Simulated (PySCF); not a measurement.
A small calculation by hand: entropy of an ideal gas

CH₂, SMILES [CH2] (connectivity only; charge and spin as stated), neutral, multiplicity 1. This is singlet methylene, an excited state; the ground state is a triplet, with another geometry and a spin term in its entropy.

Geometry: PBE-D3(BJ)/def2-TZVPD. The isomer is the one that the SMILES or the coordinates give; other isomers of the formula were not compared.

PBE-D3(BJ)/def2-TZVPD run with PySCF gives the harmonic wavenumbers 1364, 2811, 2885 cm⁻¹ and the rotational temperatures 27.3819, 16.0713, 10.1273 K. The molar mass is 14.03 g/mol, the symmetry number 2, the spin multiplicity 1.

### Question
Work out the entropy at 298.15 K and 1 atm in the rigid-rotor, harmonic-oscillator model.

### Answer

Translation (Sackur–Tetrode at 1 atm): S = R[1.5 ln M + 2.5 ln T − 1.16487] = 141.7 J/(mol K).
Rotation: q = (√π/σ) T^1.5/√(θA θB θC) = 68.3, S = R[ln q + 3/2] = 47.6 J/(mol K).
Vibration: with u = 1.4388 ν/T, each mode gives R[u/(e^u − 1) − ln(1 − e^−u)]:
| ν (cm⁻¹) | modes | u | S (J/(mol K)) |
|---|---|---|---|
| 1364 | 1 | 6.58 | 0.09 |
The stiffer modes add less than 0.005 each. Sum 0.1 J/(mol K).
Spin: R ln 1 = 0.0 J/(mol K).
Total 189.4 J/(mol K); the program's own thermochemistry gives 189.4. Translation makes up 75 % and vibration 0 %. Anharmonicity, hindered rotation and orbital degeneracy are left out.
